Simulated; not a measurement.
System: C2H5O (charge 0, doublet). SMILES: C([CH2])O
Geometry from a B3LYP-D3(BJ)/def2-TZVP optimisation:
```xyz
8

C      1.1500    -0.5481     0.0778
C      0.1001     0.4855     0.1538
O     -1.1512    -0.0848    -0.2195
H     -1.8025     0.6203    -0.2893
H      0.0546     0.9063     1.1703
H      0.3469     1.3296    -0.5164
H      2.1102    -0.3827     0.5442
H      0.9997    -1.4196    -0.5423
```
Charge 0, spin multiplicity 2.

Wanted: atomisation energy, in kcal/mol. Set-up: UHF or UKS for open shells; no spin-orbit coupling; non-relativistic; atomisation electronic, to ground-state atoms; dispersion terms only where a functional's name holds one; frozen cores in correlated levels. CBS(X,Y): correlation extrapolated as X^-3; Hartree-Fock from the larger set. [CCSD(T)-MP2]/basis is that difference in the basis named. Ab initio and DFT rows: single points at B3LYP-D3(BJ) geometries.

| species | coefficient | E at HF/3-21G, Eh | E at PBE0/def2-TZVPD, Eh |
|---|---|---|---|
| [CH2]CO | -1 | -152.58836 | -154.25279 |
| C atom | +2 | -37.48107 | -37.80543 |
| H atom | +5 | -0.49620 | -0.50104 |
| O atom | +1 | -74.39366 | -75.01925 |

Coupled cluster is a level with limits of its own, used here on species with T1 under 0.025 (0.045 for open shells) and stable references: RI-MP2/CBS(cc-pVTZ,cc-pVQZ)+[CCSD(T)-MP2]/cc-pVTZ. Value to compare with, RI-MP2/CBS(cc-pVTZ,cc-pVQZ)+[CCSD(T)-MP2]/cc-pVTZ: 700.0 kcal/mol. 1 Eh = 627.5095 kcal/mol.

Compute it at each level from the table, and compare with RI-MP2/CBS(cc-pVTZ,cc-pVQZ)+[CCSD(T)-MP2]/cc-pVTZ.


- HF/3-21G: the sum of coefficient times E is 0.75156 Eh, or 471.61 kcal/mol. Result: 471.6 kcal/mol. Its difference against RI-MP2/CBS(cc-pVTZ,cc-pVQZ)+[CCSD(T)-MP2]/cc-pVTZ is -228.4 kcal/mol.
- PBE0/def2-TZVPD: the sum of coefficient times E is 1.11748 Eh, or 701.23 kcal/mol. Result: 701.2 kcal/mol. Its difference against RI-MP2/CBS(cc-pVTZ,cc-pVQZ)+[CCSD(T)-MP2]/cc-pVTZ is 1.2 kcal/mol.
